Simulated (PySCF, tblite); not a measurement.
# H₉N₂O+, an ion with solvent molecules as drawn: NMR shifts, interaction energy, spin-spin couplings and core binding energies, part 2 of 4

tblite 0.8.0 and PySCF 2.14.0. Atoms count from 0, parts from 1. Earlier steps stand in the parts before.

## (5) Counterpoise and decomposition: wB97M-D3(BJ)/def2-TZVPD

The job: settings as JSON, then the geometry in Å.

```
{"job": {"kind": "inter", "xc": "wB97M-D3(BJ)", "basis": "def2-TZVPD", "pairs": true}, "charge": 1, "multiplicity": 1, "parts": [{"atoms": "0-3", "charge": 1, "multiplicity": 1}, {"atoms": "4-7", "charge": 0, "multiplicity": 1}, {"atoms": "8-11", "charge": 0, "multiplicity": 1}]}
O     -0.744999    -0.479008    -0.079035
H     -1.099246     0.389366    -0.291787
H     -1.330329    -1.112578    -0.505453
H      0.628900    -0.862120     0.904288
N      1.470775    -1.091548     1.474089
H      1.769834    -2.039410     1.256099
H      2.284781    -0.386227     1.255153
H      1.227805    -1.052463     2.461395
N      3.490255     0.661444     0.908446
H      4.363214     0.425908     1.371823
H      3.694497     0.691371    -0.086419
H      3.270288     1.614399     1.183422
```

Level: wB97M-D3(BJ)/def2-TZVPD interaction energy, counterpoise and uncorrected, gas phase.

The program printed:

```text
part 1, own basis, geometry of the cluster
coarse grid: 12600 points
cycle   1  E = -76.5704511104  dE =  1.988e-01  |g| = 4.105e-01  |ddm| = 9.981e-01
cycle   2  E = -76.5752724495  dE = -4.821e-03  |g| = 4.577e-01  |ddm| = 3.586e-01
cycle   3  E = -76.6087271401  dE = -3.345e-02  |g| = 2.902e-02  |ddm| = 1.620e-01
cycle   4  E = -76.6091239474  dE = -3.968e-04  |g| = 7.910e-03  |ddm| = 2.974e-02
cycle   5  E = -76.6091442754  dE = -2.033e-05  |g| = 1.399e-03  |ddm| = 6.394e-03
cycle   6  E = -76.6091451888  dE = -9.134e-07  |g| = 2.263e-04  |ddm| = 1.656e-03
final grid: 27328 points
cycle   7  E = -76.6091448709  dE = -4.434e-08  |g| = 1.509e-04  |ddm| = 3.854e-04
cycle   8  E = -76.6091448783  dE = -7.353e-09  |g| = 1.473e-04  |ddm| = 1.545e-04
cycle   9  E = -76.6091448829  dE = -4.611e-09  |g| = 3.497e-05  |ddm| = 6.486e-05
cycle  10  E = -76.6091448851  dE = -2.240e-09  |g| = 1.194e-05  |ddm| = 9.121e-05
cycle  11  E = -76.6091448855  dE = -3.918e-10  |g| = 4.504e-06  |ddm| = 4.291e-05
converged SCF energy = -76.6091448855

part 2, own basis, geometry of the cluster
coarse grid: 12536 points
cycle   1  E = -56.5650576309  dE = -1.895e-01  |g| = 2.887e-01  |ddm| = 1.076e+00
cycle   2  E = -56.5725841937  dE = -7.527e-03  |g| = 2.640e-01  |ddm| = 2.576e-01
cycle   3  E = -56.5859097235  dE = -1.333e-02  |g| = 2.154e-02  |ddm| = 1.086e-01
cycle   4  E = -56.5860197213  dE = -1.100e-04  |g| = 5.227e-03  |ddm| = 1.717e-02
cycle   5  E = -56.5860310614  dE = -1.134e-05  |g| = 7.767e-04  |ddm| = 8.679e-03
cycle   6  E = -56.5860315296  dE = -4.682e-07  |g| = 1.158e-04  |ddm| = 3.275e-03
final grid: 27112 points
cycle   7  E = -56.5860217416  dE = -1.644e-08  |g| = 6.025e-05  |ddm| = 8.059e-04
cycle   8  E = -56.5860217438  dE = -2.196e-09  |g| = 4.685e-05  |ddm| = 2.900e-04
cycle   9  E = -56.5860217444  dE = -5.878e-10  |g| = 1.347e-05  |ddm| = 6.257e-05
converged SCF energy = -56.5860217444

part 3, own basis, geometry of the cluster
coarse grid: 12536 points
cycle   1  E = -56.5692309973  dE = -1.283e-01  |g| = 3.030e-01  |ddm| = 1.088e+00
cycle   2  E = -56.5779127710  dE = -8.682e-03  |g| = 2.718e-01  |ddm| = 2.688e-01
cycle   3  E = -56.5918611165  dE = -1.395e-02  |g| = 2.159e-02  |ddm| = 1.121e-01
cycle   4  E = -56.5919680933  dE = -1.070e-04  |g| = 5.205e-03  |ddm| = 1.736e-02
cycle   5  E = -56.5919791636  dE = -1.107e-05  |g| = 7.138e-04  |ddm| = 8.710e-03
cycle   6  E = -56.5919795611  dE = -3.975e-07  |g| = 1.102e-04  |ddm| = 3.131e-03
final grid: 27112 points
cycle   7  E = -56.5919663953  dE = -1.518e-08  |g| = 6.549e-05  |ddm| = 7.994e-04
cycle   8  E = -56.5919663973  dE = -2.071e-09  |g| = 5.377e-05  |ddm| = 2.652e-04
cycle   9  E = -56.5919663980  dE = -7.008e-10  |g| = 1.236e-05  |ddm| = 5.395e-05
converged SCF energy = -56.5919663980

part 1, own basis, relaxed alone
coarse grid: 12600 points
cycle   1  E = -76.7247923598  dE =  3.563e-01  |g| = 2.981e-01  |ddm| = 1.018e+00
cycle   2  E = -76.7440786069  dE = -1.929e-02  |g| = 1.167e-01  |ddm| = 2.046e-01
cycle   3  E = -76.7457485606  dE = -1.670e-03  |g| = 5.336e-02  |ddm| = 5.565e-02
cycle   4  E = -76.7461749573  dE = -4.264e-04  |g| = 8.326e-03  |ddm| = 2.349e-02
cycle   5  E = -76.7461865426  dE = -1.159e-05  |g| = 8.007e-04  |ddm| = 3.236e-03
cycle   6  E = -76.7461867203  dE = -1.777e-07  |g| = 5.984e-05  |ddm| = 8.405e-04
final grid: 27328 points
cycle   7  E = -76.7461787552  dE = -3.664e-09  |g| = 4.317e-05  |ddm| = 3.375e-04
cycle   8  E = -76.7461787553  dE = -1.531e-10  |g| = 3.940e-05  |ddm| = 5.503e-05
cycle   9  E = -76.7461787555  dE = -2.251e-10  |g| = 2.568e-06  |ddm| = 1.422e-05
converged SCF energy = -76.7461787555

part 2, own basis, relaxed alone
coarse grid: 12536 points
cycle   1  E = -56.5692193998  dE = -1.226e-01  |g| = 3.041e-01  |ddm| = 1.090e+00
cycle   2  E = -56.5778732552  dE = -8.654e-03  |g| = 2.729e-01  |ddm| = 2.689e-01
cycle   3  E = -56.5919060255  dE = -1.403e-02  |g| = 2.116e-02  |ddm| = 1.120e-01
cycle   4  E = -56.5920109805  dE = -1.050e-04  |g| = 5.191e-03  |ddm| = 1.726e-02
cycle   5  E = -56.5920220953  dE = -1.111e-05  |g| = 7.291e-04  |ddm| = 8.701e-03
cycle   6  E = -56.5920225062  dE = -4.109e-07  |g| = 1.107e-04  |ddm| = 3.162e-03
final grid: 27112 points
cycle   7  E = -56.5920100182  dE = -1.716e-08  |g| = 6.577e-05  |ddm| = 8.861e-04
cycle   8  E = -56.5920100203  dE = -2.166e-09  |g| = 5.333e-05  |ddm| = 2.789e-04
cycle   9  E = -56.5920100210  dE = -6.843e-10  |g| = 1.245e-05  |ddm| = 5.534e-05
converged SCF energy = -56.5920100210

part 3, own basis, relaxed alone: E = -56.5920100210 (as before)

cluster
final grid: 81544 points
cycle   1  E = -190.0386870141  dE = -2.743e-01  |g| = 2.370e-01  |ddm| = 1.582e+00
cycle   2  E = -190.0544177665  dE = -1.573e-02  |g| = 1.221e-01  |ddm| = 4.267e-01
cycle   3  E = -190.0573996448  dE = -2.982e-03  |g| = 4.224e-02  |ddm| = 1.286e-01
cycle   4  E = -190.0578620887  dE = -4.624e-04  |g| = 1.195e-02  |ddm| = 6.370e-02
cycle   5  E = -190.0579101693  dE = -4.808e-05  |g| = 3.339e-03  |ddm| = 2.887e-02
cycle   6  E = -190.0579123635  dE = -2.194e-06  |g| = 9.005e-04  |ddm| = 4.516e-03
cycle   7  E = -190.0579126180  dE = -2.545e-07  |g| = 2.208e-04  |ddm| = 1.736e-03
cycle   8  E = -190.0579126325  dE = -1.448e-08  |g| = 9.088e-05  |ddm| = 3.707e-04
cycle   9  E = -190.0579126349  dE = -2.424e-09  |g| = 1.914e-05  |ddm| = 1.833e-04
cycle  10  E = -190.0579126351  dE = -2.131e-10  |g| = 4.046e-06  |ddm| = 8.375e-05
converged SCF energy = -190.0579126351

part 1 in the basis of the cluster
final grid: 81544 points
cycle   1  E = -76.6093649285  dE = -2.297e-04  |g| = 2.658e-03  |ddm| = 9.200e-01
cycle   2  E = -76.6093676323  dE = -2.704e-06  |g| = 3.953e-04  |ddm| = 1.373e-01
cycle   3  E = -76.6093676813  dE = -4.901e-08  |g| = 2.583e-04  |ddm| = 1.958e-02
cycle   4  E = -76.6093676920  dE = -1.069e-08  |g| = 2.776e-05  |ddm| = 2.904e-04
cycle   5  E = -76.6093676922  dE = -2.023e-10  |g| = 2.647e-06  |ddm| = 1.375e-04
converged SCF energy = -76.6093676922

part 2 in the basis of the cluster
final grid: 81544 points
cycle   1  E = -56.5864994025  dE = -4.826e-04  |g| = 4.980e-03  |ddm| = 1.457e+00
cycle   2  E = -56.5865178912  dE = -1.849e-05  |g| = 1.258e-03  |ddm| = 2.931e-01
cycle   3  E = -56.5865190372  dE = -1.146e-06  |g| = 9.620e-04  |ddm| = 6.021e-02
cycle   4  E = -56.5865192339  dE = -1.966e-07  |g| = 7.662e-05  |ddm| = 4.240e-03
cycle   5  E = -56.5865192405  dE = -6.682e-09  |g| = 1.276e-05  |ddm| = 2.154e-03
cycle   6  E = -56.5865192407  dE = -1.466e-10  |g| = 3.441e-06  |ddm| = 1.344e-04
converged SCF energy = -56.5865192407

part 3 in the basis of the cluster
final grid: 81544 points
cycle   1  E = -56.5923100206  dE = -3.470e-04  |g| = 4.413e-03  |ddm| = 6.308e-01
cycle   2  E = -56.5923253145  dE = -1.529e-05  |g| = 1.126e-03  |ddm| = 1.310e-01
cycle   3  E = -56.5923262881  dE = -9.736e-07  |g| = 8.177e-04  |ddm| = 3.558e-02
cycle   4  E = -56.5923264289  dE = -1.408e-07  |g| = 6.380e-05  |ddm| = 3.417e-03
cycle   5  E = -56.5923264335  dE = -4.647e-09  |g| = 9.418e-06  |ddm| = 1.551e-03
cycle   6  E = -56.5923264336  dE = -8.063e-11  |g| = 2.115e-06  |ddm| = 6.030e-05
converged SCF energy = -56.5923264336

parts 1 and 2 in the basis of the cluster
final grid: 81544 points
cycle   1  E = -133.4123594926  dE = -2.346e-01  |g| = 2.332e-01  |ddm| = 1.353e+00
cycle   2  E = -133.4249996092  dE = -1.264e-02  |g| = 1.314e-01  |ddm| = 3.031e-01
cycle   3  E = -133.4282710319  dE = -3.271e-03  |g| = 3.667e-02  |ddm| = 1.115e-01
cycle   4  E = -133.4286102988  dE = -3.393e-04  |g| = 9.340e-03  |ddm| = 5.261e-02
cycle   5  E = -133.4286396899  dE = -2.939e-05  |g| = 3.795e-03  |ddm| = 2.112e-02
cycle   6  E = -133.4286421316  dE = -2.442e-06  |g| = 5.732e-04  |ddm| = 4.044e-03
cycle   7  E = -133.4286422672  dE = -1.356e-07  |g| = 9.881e-05  |ddm| = 1.479e-03
cycle   8  E = -133.4286422720  dE = -4.808e-09  |g| = 1.533e-05  |ddm| = 2.110e-04
cycle   9  E = -133.4286422722  dE = -2.020e-10  |g| = 2.833e-06  |ddm| = 1.001e-04
converged SCF energy = -133.4286422722

parts 1 and 3 in the basis of the cluster
final grid: 81544 points
cycle   1  E = -133.2233508435  dE = -7.048e-03  |g| = 3.361e-02  |ddm| = 1.101e+00
cycle   2  E = -133.2264949088  dE = -3.144e-03  |g| = 3.204e-02  |ddm| = 2.050e-01
cycle   3  E = -133.2273945206  dE = -8.996e-04  |g| = 1.851e-02  |ddm| = 4.157e-02
cycle   4  E = -133.2284767993  dE = -1.082e-03  |g| = 1.308e-02  |ddm| = 1.005e-01
cycle   5  E = -133.2285511395  dE = -7.434e-05  |g| = 2.494e-03  |ddm| = 3.492e-02
cycle   6  E = -133.2285515389  dE = -3.994e-07  |g| = 1.834e-03  |ddm| = 8.738e-03
cycle   7  E = -133.2285531399  dE = -1.601e-06  |g| = 3.577e-04  |ddm| = 2.624e-03
cycle   8  E = -133.2285532544  dE = -1.145e-07  |g| = 1.539e-04  |ddm| = 1.426e-03
cycle   9  E = -133.2285532750  dE = -2.060e-08  |g| = 3.026e-05  |ddm| = 5.713e-04
cycle  10  E = -133.2285532764  dE = -1.357e-09  |g| = 5.022e-06  |ddm| = 1.419e-04
cycle  11  E = -133.2285532764  dE = -1.938e-11  |g| = 1.370e-06  |ddm| = 2.250e-05
converged SCF energy = -133.2285532764

parts 2 and 3 in the basis of the cluster
final grid: 81544 points
cycle   1  E = -113.1725027738  dE = -2.079e-02  |g| = 5.611e-02  |ddm| = 1.736e+00
cycle   2  E = -113.1738394196  dE = -1.337e-03  |g| = 3.156e-02  |ddm| = 3.620e-01
cycle   3  E = -113.1740713991  dE = -2.320e-04  |g| = 1.324e-02  |ddm| = 1.101e-01
cycle   4  E = -113.1741297291  dE = -5.833e-05  |g| = 1.429e-03  |ddm| = 5.230e-02
cycle   5  E = -113.1741307828  dE = -1.054e-06  |g| = 7.055e-04  |ddm| = 9.242e-03
cycle   6  E = -113.1741309218  dE = -1.389e-07  |g| = 2.718e-04  |ddm| = 2.099e-03
cycle   7  E = -113.1741309465  dE = -2.469e-08  |g| = 2.737e-05  |ddm| = 1.213e-03
cycle   8  E = -113.1741309472  dE = -6.886e-10  |g| = 6.202e-06  |ddm| = 3.923e-04
converged SCF energy = -113.1741309472

Interaction energy (kcal/mol)
  counterpoise     -171.462
  uncorrected      -172.151
  dispersion part    -2.223
  deformation        89.695
  binding           -81.766

Decomposition of the uncorrected value (kcal/mol)
  electrostatic     -78.200
  Pauli              92.449
  orbital          -184.177
  dispersion         -2.223

Charge of each part in the cluster: 0.717 0.145 0.138

Pairs (kcal/mol): 1-2 -146.964, 1-3 -17.090, 2-3 1.819
  two-body sum -162.235, many-body rest -9.227
```

Wall time 43 s (1 thread of AMD EPYC 9R45, shared host); peak memory 0.64 GiB.

Contacts at this geometry (a selection, picked against the atoms' radii; other short pairs can be missing):

```csv
atoms,distance (Å),kind (by distance and angle),angle (°)
H3···N4,1.04,bonding distance,–
H6···N8,1.63,hydrogen bond,179
```

The decomposition goes in steps from the parts' own densities: electrostatics between them unchanged, then the rise on making their orbitals orthogonal (called Pauli here; it holds the exchange-correlation between the parts too, so it can be small or negative at long range), then orbital relaxation, then the dispersion term. Charges of the parts share the cluster's density out in proportion to the parts' own densities.

The SCF energies in the log hold no dispersion term; the tabulated energies do.

The parts:

```
part  SMILES  deformation (kcal/mol)  HOMO alone (eV)  charge in the cluster (e)
   1  [OH3+]                   85.91           -23.37                      0.717
   2       N                    3.76           -10.27                      0.145
   3       N                    0.03           -10.27                      0.138
```

At this geometry H3 has moved to N4 of another part (1.04 Å), so this energy is mostly that of cutting a chemical bond between strained fragments, not an intermolecular interaction.

## (6) Interaction energy: PBE0-D3(BJ)/def2-TZVPD

Settings changed since step 5:

```diff
@@ -1,2 +1,2 @@
-{"job": {"kind": "inter", "xc": "wB97M-D3(BJ)", "basis": "def2-TZVPD", "pairs": true}, "charge": 1, "multiplicity": 1, "parts": [{"atoms": "0-3", "charge": 1, "multiplicity": 1}, {"atoms": "4-7", "charge": 0, "multiplicity": 1}, {"atoms": "8-11", "charge": 0, "multiplicity": 1}]}
+{"job": {"kind": "inter", "xc": "PBE0", "basis": "def2-TZVPD", "disp": "d3bj"}, "charge": 1, "multiplicity": 1, "parts": [{"atoms": "0-3", "charge": 1, "multiplicity": 1}, {"atoms": "4-7", "charge": 0, "multiplicity": 1}, {"atoms": "8-11", "charge": 0, "multiplicity": 1}]}
 O     -0.744999    -0.479008    -0.079035
```

Method: PBE0-D3(BJ)/def2-TZVPD interaction energy, counterpoise and uncorrected, gas phase.

The program printed:

```text
part 1, own basis, geometry of the cluster
coarse grid: 2952 points
cycle   1  E = -76.4607322693  dE =  2.988e-01  |g| = 5.105e-01  |ddm| = 1.002e+00
cycle   2  E = -76.3458843712  dE =  1.148e-01  |g| = 9.384e-01  |ddm| = 6.170e-01
cycle   3  E = -76.5169616261  dE = -1.711e-01  |g| = 3.410e-02  |ddm| = 3.919e-01
cycle   4  E = -76.5174291509  dE = -4.675e-04  |g| = 1.238e-02  |ddm| = 3.572e-02
cycle   5  E = -76.5174655947  dE = -3.644e-05  |g| = 1.661e-03  |ddm| = 6.097e-03
cycle   6  E = -76.5174660878  dE = -4.930e-07  |g| = 3.693e-04  |ddm| = 8.668e-04
final grid: 27328 points
cycle   7  E = -76.5157700114  dE = -1.799e-05  |g| = 1.853e-03  |ddm| = 6.874e-03
cycle   8  E = -76.5157692250  dE =  7.864e-07  |g| = 2.720e-03  |ddm| = 1.808e-03
cycle   9  E = -76.5157705659  dE = -1.341e-06  |g| = 2.770e-04  |ddm| = 1.162e-03
cycle  10  E = -76.5157705782  dE = -1.229e-08  |g| = 2.744e-05  |ddm| = 9.276e-05
cycle  11  E = -76.5157705784  dE = -1.837e-10  |g| = 3.787e-06  |ddm| = 1.707e-05
converged SCF energy = -76.5157705784

part 2, own basis, geometry of the cluster
coarse grid: 2928 points
cycle   1  E = -56.4850504441  dE = -1.426e-01  |g| = 3.556e-01  |ddm| = 1.089e+00
cycle   2  E = -56.4575237485  dE =  2.753e-02  |g| = 5.109e-01  |ddm| = 4.321e-01
cycle   3  E = -56.5138754812  dE = -5.635e-02  |g| = 1.701e-02  |ddm| = 2.433e-01
cycle   4  E = -56.5139326231  dE = -5.714e-05  |g| = 3.633e-03  |ddm| = 9.289e-03
cycle   5  E = -56.5139352186  dE = -2.595e-06  |g| = 3.239e-04  |ddm| = 2.186e-03
final grid: 27112 points
cycle   6  E = -56.5090150222  dE = -1.609e-05  |g| = 5.190e-03  |ddm| = 1.584e-02
cycle   7  E = -56.5090095486  dE =  5.474e-06  |g| = 7.387e-03  |ddm| = 5.684e-03
cycle   8  E = -56.5090205686  dE = -1.102e-05  |g| = 1.305e-04  |ddm| = 3.312e-03
cycle   9  E = -56.5090205726  dE = -3.955e-09  |g| = 3.816e-05  |ddm| = 9.569e-05
cycle  10  E = -56.5090205730  dE = -4.019e-10  |g| = 4.300e-06  |ddm| = 2.858e-05
converged SCF energy = -56.5090205730

part 3, own basis, geometry of the cluster
coarse grid: 2928 points
cycle   1  E = -56.4896172805  dE = -9.584e-02  |g| = 3.701e-01  |ddm| = 1.100e+00
cycle   2  E = -56.4631978446  dE =  2.642e-02  |g| = 5.175e-01  |ddm| = 4.444e-01
cycle   3  E = -56.5202487003  dE = -5.705e-02  |g| = 1.589e-02  |ddm| = 2.496e-01
cycle   4  E = -56.5202980650  dE = -4.936e-05  |g| = 3.335e-03  |ddm| = 8.642e-03
cycle   5  E = -56.5203002106  dE = -2.146e-06  |g| = 3.182e-04  |ddm| = 2.249e-03
final grid: 27112 points
cycle   6  E = -56.5150222214  dE = -1.211e-05  |g| = 5.460e-03  |ddm| = 1.705e-02
cycle   7  E = -56.5150171546  dE =  5.067e-06  |g| = 7.434e-03  |ddm| = 5.664e-03
cycle   8  E = -56.5150281573  dE = -1.100e-05  |g| = 1.631e-04  |ddm| = 3.383e-03
cycle   9  E = -56.5150281633  dE = -5.957e-09  |g| = 3.343e-05  |ddm| = 1.043e-04
cycle  10  E = -56.5150281636  dE = -3.175e-10  |g| = 3.585e-06  |ddm| = 3.080e-05
converged SCF energy = -56.5150281636

part 1, own basis, relaxed alone
coarse grid: 2952 points
cycle   1  E = -76.6397253287  dE =  3.709e-01  |g| = 3.371e-01  |ddm| = 1.016e+00
cycle   2  E = -76.6418845026  dE = -2.159e-03  |g| = 3.301e-01  |ddm| = 2.497e-01
cycle   3  E = -76.6585523103  dE = -1.667e-02  |g| = 5.461e-02  |ddm| = 1.355e-01
cycle   4  E = -76.6590198755  dE = -4.676e-04  |g| = 5.104e-03  |ddm| = 2.204e-02
cycle   5  E = -76.6590236592  dE = -3.784e-06  |g| = 2.370e-04  |ddm| = 1.817e-03
final grid: 27328 points
cycle   6  E = -76.6553427792  dE = -2.354e-05  |g| = 1.015e-03  |ddm| = 9.107e-03
cycle   7  E = -76.6553428918  dE = -1.126e-07  |g| = 2.727e-04  |ddm| = 5.790e-04
cycle   8  E = -76.6553428990  dE = -7.168e-09  |g| = 1.582e-04  |ddm| = 1.436e-04
cycle   9  E = -76.6553429025  dE = -3.509e-09  |g| = 4.994e-05  |ddm| = 7.285e-05
cycle  10  E = -76.6553429029  dE = -3.916e-10  |g| = 2.690e-06  |ddm| = 1.857e-05
converged SCF energy = -76.6553429029

part 2, own basis, relaxed alone
coarse grid: 2928 points
cycle   1  E = -56.4891983061  dE = -9.085e-02  |g| = 3.728e-01  |ddm| = 1.103e+00
cycle   2  E = -56.4627861201  dE =  2.641e-02  |g| = 5.195e-01  |ddm| = 4.440e-01
cycle   3  E = -56.5201562473  dE = -5.737e-02  |g| = 1.560e-02  |ddm| = 2.493e-01
cycle   4  E = -56.5202037484  dE = -4.750e-05  |g| = 3.333e-03  |ddm| = 8.572e-03
cycle   5  E = -56.5202058905  dE = -2.142e-06  |g| = 3.229e-04  |ddm| = 2.242e-03
final grid: 27112 points
cycle   6  E = -56.5150489841  dE = -1.085e-05  |g| = 5.651e-03  |ddm| = 1.646e-02
cycle   7  E = -56.5150435435  dE =  5.441e-06  |g| = 7.704e-03  |ddm| = 5.811e-03
cycle   8  E = -56.5150553481  dE = -1.180e-05  |g| = 1.416e-04  |ddm| = 3.486e-03
cycle   9  E = -56.5150553525  dE = -4.436e-09  |g| = 3.109e-05  |ddm| = 9.428e-05
cycle  10  E = -56.5150553528  dE = -2.806e-10  |g| = 3.563e-06  |ddm| = 2.911e-05
converged SCF energy = -56.5150553528

part 3, own basis, relaxed alone: E = -56.5150553528 (as before)

cluster
final grid: 81544 points
cycle   1  E = -189.7958942195  dE = -2.722e-01  |g| = 3.034e-01  |ddm| = 1.800e+00
cycle   2  E = -189.8077501474  dE = -1.186e-02  |g| = 2.343e-01  |ddm| = 6.224e-01
cycle   3  E = -189.8187036368  dE = -1.095e-02  |g| = 6.386e-02  |ddm| = 1.885e-01
cycle   4  E = -189.8194792350  dE = -7.756e-04  |g| = 8.654e-03  |ddm| = 3.644e-02
cycle   5  E = -189.8194915730  dE = -1.234e-05  |g| = 4.655e-03  |ddm| = 1.104e-02
cycle   6  E = -189.8194956188  dE = -4.046e-06  |g| = 7.863e-04  |ddm| = 3.758e-03
cycle   7  E = -189.8194957334  dE = -1.146e-07  |g| = 1.466e-04  |ddm| = 6.635e-04
cycle   8  E = -189.8194957360  dE = -2.566e-09  |g| = 8.523e-05  |ddm| = 1.900e-04
cycle   9  E = -189.8194957372  dE = -1.261e-09  |g| = 7.613e-06  |ddm| = 4.981e-05
cycle  10  E = -189.8194957372  dE = -1.171e-11  |g| = 1.110e-06  |ddm| = 8.089e-06
converged SCF energy = -189.8194957372

part 1 in the basis of the cluster
final grid: 81544 points
cycle   1  E = -76.5160121281  dE = -2.532e-04  |g| = 1.165e-03  |ddm| = 1.056e+00
cycle   2  E = -76.5160125258  dE = -3.976e-07  |g| = 2.566e-04  |ddm| = 5.831e-02
cycle   3  E = -76.5160125072  dE =  1.855e-08  |g| = 4.223e-04  |ddm| = 2.817e-03
cycle   4  E = -76.5160125399  dE = -3.268e-08  |g| = 1.738e-05  |ddm| = 2.206e-04
cycle   5  E = -76.5160125400  dE = -8.313e-11  |g| = 1.362e-06  |ddm| = 1.968e-05
converged SCF energy = -76.5160125400

part 2 in the basis of the cluster
final grid: 81544 points
cycle   1  E = -56.5094488176  dE = -4.314e-04  |g| = 2.363e-03  |ddm| = 1.536e+00
cycle   2  E = -56.5094514125  dE = -2.595e-06  |g| = 1.707e-03  |ddm| = 1.290e-01
cycle   3  E = -56.5094518887  dE = -4.762e-07  |g| = 8.543e-04  |ddm| = 8.919e-03
cycle   4  E = -56.5094520415  dE = -1.527e-07  |g| = 2.505e-05  |ddm| = 3.893e-03
cycle   5  E = -56.5094520416  dE = -1.598e-10  |g| = 5.144e-06  |ddm| = 7.213e-05
converged SCF energy = -56.5094520416

part 3 in the basis of the cluster
final grid: 81544 points
cycle   1  E = -56.5153275833  dE = -3.022e-04  |g| = 1.958e-03  |ddm| = 6.529e-01
cycle   2  E = -56.5153296941  dE = -2.111e-06  |g| = 1.369e-03  |ddm| = 5.013e-02
cycle   3  E = -56.5153300019  dE = -3.078e-07  |g| = 6.864e-04  |ddm| = 3.430e-03
cycle   4  E = -56.5153300999  dE = -9.796e-08  |g| = 1.930e-05  |ddm| = 1.772e-03
cycle   5  E = -56.5153301000  dE = -9.810e-11  |g| = 4.308e-06  |ddm| = 4.425e-05
converged SCF energy = -56.5153301000

Interaction energy (kcal/mol)
  counterpoise     -176.217
  uncorrected      -176.840
  dispersion part    -1.329
  deformation        91.326
  binding           -84.891

Decomposition of the uncorrected value (kcal/mol)
  electrostatic     -79.619
  Pauli              89.714
  orbital          -185.606
  dispersion         -1.329

Charge of each part in the cluster: 0.711 0.147 0.142
```

Run time: 12 s. Hardware: 1 thread of AMD EPYC 9R45, shared host; peak memory 0.64 GiB.

Counterpoise interaction energy: -176.2 kcal/mol.

At this geometry H3 has moved to N4 of another part (1.04 Å), so this energy is mostly that of cutting a chemical bond between strained fragments, not an intermolecular interaction.

[end of part 2 of 4]
